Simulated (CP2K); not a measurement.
# C5H12S (ethyl propyl sulfide): MNDO

Aim: the energy change on altering one bond length of C5H12S (ethyl propyl sulfide) at MNDO, from 2 runs. 

Program for the calculation: CP2K 2026.2.

**1. The structure to begin with**

The species is C5H12S (18 atoms), meant as a singlet with charge 0. As SMILES, `CCCSCC`. The shape is that of a GFN2-xTB optimisation. This is one conformer, not always the lowest.

Some bond lengths: C1–C2 1.524 Å, C2–C3 1.521 Å, C3–S4 1.824 Å, S4–C5 1.827 Å, C5–C6 1.517 Å, C1–H7 1.088 Å, C1–H8 1.088 Å, C1–H9 1.087 Å, C2–H10 1.092 Å, C2–H11 1.093 Å, C3–H12 1.090 Å, C3–H13 1.090 Å, C5–H14 1.089 Å, C5–H15 1.089 Å, C6–H16 1.088 Å, C6–H17 1.088 Å. Some angles: C1–C2–C3 111.2°, C2–C3–S4 112.7°, C3–S4–C5 101.3°, S4–C5–C6 112.6°, C1–C2–H10 109.9°, C1–C2–H11 109.3°, C3–C2–H10 108.9°, C3–C2–H11 109.8°, C2–C1–H7 110.5°, C2–C1–H8 110.6°.

**2. Energy and gradient at MNDO**

molecule.xyz

```xyz
18

C     -1.621480     2.222970     0.372960
C     -0.690530     1.149290     0.923730
C      0.492020     0.919540    -0.004120
S      1.670280    -0.311180     0.648360
C      0.828650    -1.874620     0.217350
C      1.001940    -2.246710    -1.242750
H     -1.091550     3.166860     0.264620
H     -2.007480     1.932440    -0.602280
H     -2.462910     2.375260     1.044500
H     -0.317170     1.449250     1.904740
H     -1.247390     0.217950     1.050900
H      0.169150     0.587130    -0.990500
H      1.074960     1.833450    -0.115230
H     -0.221860    -1.772470     0.486150
H      1.287300    -2.621550     0.863470
H      0.555970    -1.497400    -1.893480
H      0.521460    -3.202730    -1.442450
H      2.058630    -2.327490    -1.485970
```

molecule.inp

```
&FORCE_EVAL
    METHOD Quickstep
    &DFT
        &QS
            METHOD MNDO
            EPS_DEFAULT 1.0E-10
            &SE
                &COULOMB
                    CUTOFF [angstrom] 50
                    RC_RANGE [angstrom] 0
                &END COULOMB
                &EXCHANGE
                    CUTOFF [angstrom] 50
                    RC_RANGE [angstrom] 0
                &END EXCHANGE
            &END SE
        &END QS
        &POISSON
            PERIODIC NONE
            POISSON_SOLVER ANALYTIC
        &END POISSON
        &SCF
            SCF_GUESS ATOMIC
            EPS_SCF 1.0E-06
            MAX_SCF 150
            ADDED_MOS 2
            &DIAGONALIZATION
                ALGORITHM STANDARD
            &END DIAGONALIZATION
            &MIXING
                METHOD DIRECT_P_MIXING
                ALPHA 0.4
            &END MIXING
        &END SCF
        &PRINT
            &MOMENTS
                PERIODIC F
                REFERENCE COM
                MAX_MOMENT 1
            &END MOMENTS
            &MO ON
                ENERGIES T
                OCCUPATION_NUMBERS T
                NDIGITS 6
                &EACH
                    QS_SCF 0
                &END EACH
                ADD_LAST NUMERIC
            &END MO
            &HIRSHFELD OFF
            &END HIRSHFELD
        &END PRINT
    &END DFT
    &SUBSYS
        &CELL
            ABC 12.5 14.4 11.8
            PERIODIC NONE
        &END CELL
        &TOPOLOGY
            COORD_FILE_NAME molecule.xyz
            COORD_FILE_FORMAT XYZ
            &CENTER_COORDINATES
            &END CENTER_COORDINATES
        &END TOPOLOGY
    &END SUBSYS
    &PRINT
        &FORCES ON
        &END FORCES
    &END PRINT
&END FORCE_EVAL
&GLOBAL
    PROJECT_NAME molecule
    RUN_TYPE ENERGY_FORCE
    PRINT_LEVEL MEDIUM
&END GLOBAL
```

Run with:

```bash
OMP_NUM_THREADS=1 cp2k.psmp molecule.inp > molecule.out
```

Output:

```text
CP2K| version string:                                       CP2K version 2026.2
[...]
 GLOBAL| Method name                                                        CP2K
[...]
 GLOBAL| Run type                                                   ENERGY_FORCE
[...]
                             - Atoms:                                         18
[...]
                             - Spherical basis functions:                     36
[...]
 Number of electrons:                                                         38
[...]
     1 P_Mix/Diag. 0.40E+00    0.0     0.83075692       -26.9879435008 -2.70E+01
[...]
    17 DIIS/Diag.  0.11E-06    0.0     0.00000031       -38.1977256656 -8.92E-12
  *** SCF run converged in    17 steps ***
  Core-core repulsion energy [eV]:                           3328.97642574780275
  Core Hamiltonian energy [eV]:                             -1577.44250978955506
  Two-electron integral energy [eV]:                        -5581.89378298704651
  Electronic energy [eV]:                                   -4368.38940128307786
  Total energy [eV]:                                        -1039.41297553527511
  Atomic reference energy [eV]:                              1038.43484078592428
  Heat of formation [kcal/mol]:                               -22.55632496058142
[...]
 SE_DIPOLE| Moment [Debye]          1.49427252       0.22322696       0.77330399
 SE_DIPOLE| Derivative [a.u.]       0.00000000       0.00000000       0.00000000
 ENERGY| Total FORCE_EVAL ( QS ) energy [hartree]            -38.197725665644384
 FORCES| Atomic forces [hartree/bohr]
 FORCES|   Atom     x               y               z               |f|
 FORCES|      1  4.34924942E-03 -6.72581864E-03  5.39629304E-03   9.65777332E-03
 FORCES|      2  2.70345603E-03  6.49774372E-03 -1.18736442E-02   1.38026365E-02
 FORCES|      3  3.64021646E-02 -3.47778464E-02  2.65762650E-02   5.69290264E-02
 FORCES|      4 -5.31971782E-02 -9.12235124E-03 -2.85155705E-02   6.10433847E-02
 FORCES|      5  3.14105741E-02  4.40740584E-02  6.80121931E-03   5.45472582E-02
 FORCES|      6 -9.70008949E-04  2.77983324E-03  1.29579614E-02   1.32882337E-02
 FORCES|      7  5.88892905E-03  1.67534506E-02 -1.81402417E-03   1.78507220E-02
 FORCES|      8 -8.26600186E-03 -2.83342036E-03 -1.51193311E-02   1.74627956E-02
 FORCES|      9 -1.39245551E-02  3.18429120E-03  1.01593010E-02   1.75283867E-02
 FORCES|     10  3.45693956E-03  4.23872382E-03  1.65003410E-02   1.73832812E-02
 FORCES|     11 -9.61045158E-03 -1.22990540E-02  4.05784383E-03   1.61274178E-02
 FORCES|     12 -3.14270296E-03 -1.80665508E-03 -1.25474246E-02   1.30605685E-02
 FORCES|     13  9.70785024E-03  1.07259880E-02 -2.54138560E-03   1.46883565E-02
[...]
```

Run time: 0.91 s. Hardware: 1 thread of Intel Xeon at 2.60GHz (Ice Lake), shared host; peak memory 0.19 GiB.

**3. The distorted shape, same level**

molecule.xyz

```xyz
18

C     -1.175492     1.473629     1.023717
C     -0.244542     0.399949     1.574487
C      0.938008     0.170199     0.646637
S      2.116268    -1.060521     1.299117
C      1.274638    -2.623961     0.868107
C      1.447928    -2.996051    -0.591993
H     -0.645562     2.417519     0.915377
H     -1.561492     1.183099     0.048477
H     -2.016922     1.625919     1.695257
H      0.128818     0.699909     2.555497
H     -0.801402    -0.531391     1.701657
H      0.615138    -0.162211    -0.339743
H      1.520948     1.084109     0.535527
H      0.224128    -2.521811     1.136907
H      1.733288    -3.370891     1.514227
H      0.555970    -1.497400    -1.893480
H      0.967448    -3.952071    -0.791693
H      2.504618    -3.076831    -0.835213
```

molecule.inp

```
&GLOBAL
 PROJECT_NAME molecule
 RUN_TYPE ENERGY_FORCE
 PRINT_LEVEL MEDIUM
&END GLOBAL
&FORCE_EVAL
 METHOD Quickstep
 &DFT
  CHARGE 0
  MULTIPLICITY 1
  &QS
   METHOD MNDO
   EPS_DEFAULT 1.0E-10
   &SE
    &COULOMB
     CUTOFF [angstrom] 50
     RC_RANGE [angstrom] 0
    &END COULOMB
    &EXCHANGE
     CUTOFF [angstrom] 50
     RC_RANGE [angstrom] 0
    &END EXCHANGE
   &END SE
  &END QS
  &POISSON
   PERIODIC NONE
   POISSON_SOLVER ANALYTIC
  &END POISSON
  &SCF
   SCF_GUESS ATOMIC
   EPS_SCF 1.0E-06
   MAX_SCF 150
   ADDED_MOS 2
   &DIAGONALIZATION
    ALGORITHM STANDARD
   &END DIAGONALIZATION
   &MIXING
    METHOD DIRECT_P_MIXING
    ALPHA 0.4
   &END MIXING
  &END SCF
  &PRINT
   &MOMENTS
    PERIODIC F
    REFERENCE COM
    MAX_MOMENT 1
   &END MOMENTS
   &MO ON
    ENERGIES T
    OCCUPATION_NUMBERS T
    NDIGITS 6
    &EACH
     QS_SCF 0
    &END EACH
    ADD_LAST NUMERIC
   &END MO
   &HIRSHFELD OFF
   &END HIRSHFELD
  &END PRINT
 &END DFT
 &SUBSYS
  &CELL
   ABC [angstrom] 12.5 14.4 12.4
   PERIODIC NONE
  &END CELL
  &TOPOLOGY
   COORD_FILE_NAME molecule.xyz
   COORD_FILE_FORMAT XYZ
   &CENTER_COORDINATES
   &END CENTER_COORDINATES
  &END TOPOLOGY
 &END SUBSYS
 &PRINT
  &FORCES ON
  &END FORCES
 &END PRINT
&END FORCE_EVAL
```

Run with:

```bash
OMP_NUM_THREADS=1 cp2k.psmp -i molecule.inp > molecule.out 2>&1
```

Output:

```text
CP2K| version string:                                       CP2K version 2026.2
[...]
 GLOBAL| Method name                                                        CP2K
[...]
 GLOBAL| Run type                                                   ENERGY_FORCE
[...]
                             - Atoms:                                         18
[...]
                             - Spherical basis functions:                     36
[...]
 Number of electrons:                                                         38
[...]
     1 P_Mix/Diag. 0.40E+00    0.0     0.77782972       -27.1662813966 -2.72E+01
[...]
    17 DIIS/Diag.  0.19E-06    0.0     0.00000050       -37.9991438717 -2.97E-11
  *** SCF run converged in    17 steps ***
  Core-core repulsion energy [eV]:                           3297.65979750085035
  Core Hamiltonian energy [eV]:                             -1569.65457449512405
  Two-electron integral energy [eV]:                        -5524.02902624013495
  Electronic energy [eV]:                                   -4331.66908761519153
  Total energy [eV]:                                        -1034.00929011434096
  Atomic reference energy [eV]:                              1038.43484078592428
  Heat of formation [kcal/mol]:                               102.05563103038831
[...]
 SE_DIPOLE| Moment [Debye]          1.11321855       0.79461240       0.13272016
 SE_DIPOLE| Derivative [a.u.]       0.00000000       0.00000000       0.00000000
 ENERGY| Total FORCE_EVAL ( QS ) energy [hartree]            -37.999143871737459
 FORCES| Atomic forces [hartree/bohr]
 FORCES|   Atom     x               y               z               |f|
 FORCES|      1  4.34767549E-03 -6.75324099E-03  5.24867315E-03   9.59463995E-03
 FORCES|      2  2.83518427E-03  6.44653181E-03 -1.17058601E-02   1.36610103E-02
 FORCES|      3  3.63762232E-02 -3.44413849E-02  2.69332359E-02   5.68756345E-02
 FORCES|      4 -5.35323417E-02 -9.56780548E-03 -2.90649992E-02   6.16605927E-02
 FORCES|      5  2.37687839E-02  5.61720131E-02 -1.68761993E-02   6.32855137E-02
 FORCES|      6 -1.15378366E-02  2.06064798E-02  6.16472792E-03   2.44080428E-02
 FORCES|      7  5.90352137E-03  1.67541430E-02 -1.78686023E-03   1.78534518E-02
 FORCES|      8 -8.25297372E-03 -2.82200480E-03 -1.50675880E-02   1.74099826E-02
 FORCES|      9 -1.39169493E-02  3.17789223E-03  1.01999389E-02   1.75447779E-02
 FORCES|     10  3.42491155E-03  4.25137175E-03  1.65686838E-02   1.74449266E-02
 FORCES|     11 -9.61867242E-03 -1.23035702E-02  4.05646110E-03   1.61354137E-02
 FORCES|     12 -2.94791192E-03 -2.48204191E-03 -1.26476768E-02   1.32217414E-02
 FORCES|     13  9.84152319E-03  1.06633207E-02 -2.46856115E-03   1.47192317E-02
[...]
```

Wall time 0.91 s (1 thread of Intel Xeon at 2.60GHz (Ice Lake), shared host); peak memory 0.18 GiB.

**4. Results**

At MNDO:

```
                                                          quantity           value
                                         first shape: total energy    -38.19773 Eh
                                        first shape: dipole moment          1.70 D
                                          first shape: HOMO energy        -9.48 eV
                                          first shape: LUMO energy         1.58 eV
                                        first shape: HOMO–LUMO gap        11.06 eV
            first shape: heat of formation at this unrelaxed shape  -22.6 kcal/mol
                             first shape: largest force on an atom      3.139 eV/Å
                                     distorted shape: total energy    -37.99914 Eh
                                    distorted shape: dipole moment          1.37 D
                                      distorted shape: HOMO energy        -9.22 eV
                                      distorted shape: LUMO energy        -1.11 eV
                                    distorted shape: HOMO–LUMO gap         8.11 eV
        distorted shape: heat of formation at this unrelaxed shape  102.1 kcal/mol
                         distorted shape: largest force on an atom      4.001 eV/Å
energy change with the C6–H16 bond stretched from 1.088 to 2.176 Å        5.404 eV
```

One bond (distorted shape) is far stretched, which a spin-restricted single reference describes badly. With the C6–H16 bond stretched from 1.088 to 2.176 Å the energy rises by 5.40 eV (125 kcal/mol). The first shape isn't relaxed at this level, so the change isn't measured from a minimum. A restricted reference can't describe the breaking bond well at this length. The largest force (first shape) is 3.14 eV/Å: the shape isn't a stationary point for this species at this level.
